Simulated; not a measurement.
Ideal-gas functions of CH₆BN (`BNC`) at 800 K and 1 bar, from a frequency run at PBE0-D4/def2-TZVP.

Molar mass 42.88 g/mol, point group Cs (symmetry number 1), electronic degeneracy 1, moments of inertia 11.004, 53.017, 60.858 u Å². Harmonic wavenumbers (cm⁻¹, unscaled): 183, 402, 438, 810, 898, 994, 996, 1149, 1173, 1203, 1347, 1452, 1486, 1490, 1559, 2568, 2650, 3035, 3089, 3146, 3617.

Use S(trans) = R[1.5 ln M + 2.5 ln T − 1.1517]; rotational temperatures θ = 24.2544 K / I; S(rot) = R[ln(√π/σ · √(T³/θAθBθC)) + 1.5]; for each mode x = 1.438777 ν̃/T, S = R[x/(eˣ − 1) − ln(1 − e⁻ˣ)] and H = RT x/(eˣ − 1); 1 cm⁻¹ = 0.0119627 kJ/mol; R = 8.31446 J/(mol·K).

By hand: the entropy, in J/(mol·K).

Translation 176.2. Rotation: θ = 2.2041, 0.4575, 0.3985 K, giving 104.4. Vibration, mode by mode: 17.59, 11.19, 10.51, 5.88, 5.18, 4.51, 4.50, 3.62, 3.50, 3.35, 2.73, 2.35, 2.24, 2.23, 2.02, 0.47, 0.41, 0.23, 0.21, 0.19, 0.09, in all 83.0. Electronic 0.0. Sum 363.6 J/(mol·K).

By hand: H − E and G − E in kJ/mol, counted from the electronic energy.

Zero-point energy ½ × 33685 × 0.0119627 = 201.5; thermal vibration 38.6; translation, rotation and pV give 4 RT = 26.6. H − E = 266.7 kJ/mol, and G − E = 266.7 − 800 × 363.6/1000 = -24.2 kJ/mol.

Vibration gives 23 % of the entropy.

Wall-clock times of runs on this molecule (9 atoms): PBE0-D4/def2-TZVP relaxation, 4.7 s; PBE0-D4/def2-TZVP vibrational analysis, 28 s. They ran on 4 threads of Arm Neoverse V2. The hosts were shared, and the program was a development build.
